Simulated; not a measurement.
Breaking the Al1–H2 bond in AlH3 (SMILES [AlH3]) (multiplicity 1 held, fragments rigid). Energies count from the point at 1.580 Å.
Geometry at that point (charge 0, multiplicity 1):
| atom | x (Å) | y (Å) | z (Å) |
|---|---|---|---|
| Al | 0.0000 | 0.0000 | 0.0000 |
| H | 1.5733 | -0.1462 | -0.0016 |
| H | -0.9132 | -1.2895 | 0.0010 |
| H | -0.6601 | 1.4356 | 0.0006 |

R- and RO- levels are restricted; in cc, def2 and unpolarised 6-31G sets they are followed outwards from rest. U- levels take the lowest unrestricted solution at each point, which mixes spins at long bonds. Full CI gives the lowest state of the spin. Curves can end on different states.

Cores are frozen in the correlated methods.

Programs: an electronic-structure code (Gaussian orbitals).

The comparison value is 84.18 kcal/mol (FCI/cc-pV(D+d)Z). Full CI is exact for the correlated electrons in its own basis alone.

**Question.** Order these levels by the size of their error in the energy at R = 5.056 Å, against full CI in the same basis, smallest first: U-SCS-MP2/cc-pV(D+d)Z, R-CCSD/cc-pV(D+d)Z, U-MP2/cc-pV(D+d)Z. Give each level's value less the comparison value.

**Answer.** U-SCS-MP2/cc-pV(D+d)Z (-0.43 kcal/mol), U-MP2/cc-pV(D+d)Z (-3.08 kcal/mol), R-CCSD/cc-pV(D+d)Z (6.00 kcal/mol)

R-CCSD ends too high at this distance, which is a failure of coupled cluster on a closed-shell reference at a broken bond and not the bond's true energy.

Doubts at one or more of the structures used: a spin-contaminated determinant (U-SCS-MP2/cc-pV(D+d)Z, U-MP2/cc-pV(D+d)Z); other coupled-cluster roots lie near (R-CCSD/cc-pV(D+d)Z); T1 above 0.05 (R-CCSD/cc-pV(D+d)Z); a restricted determinant that unrestricted orbitals would lower (R-CCSD/cc-pV(D+d)Z).

The program is a first-principles code.
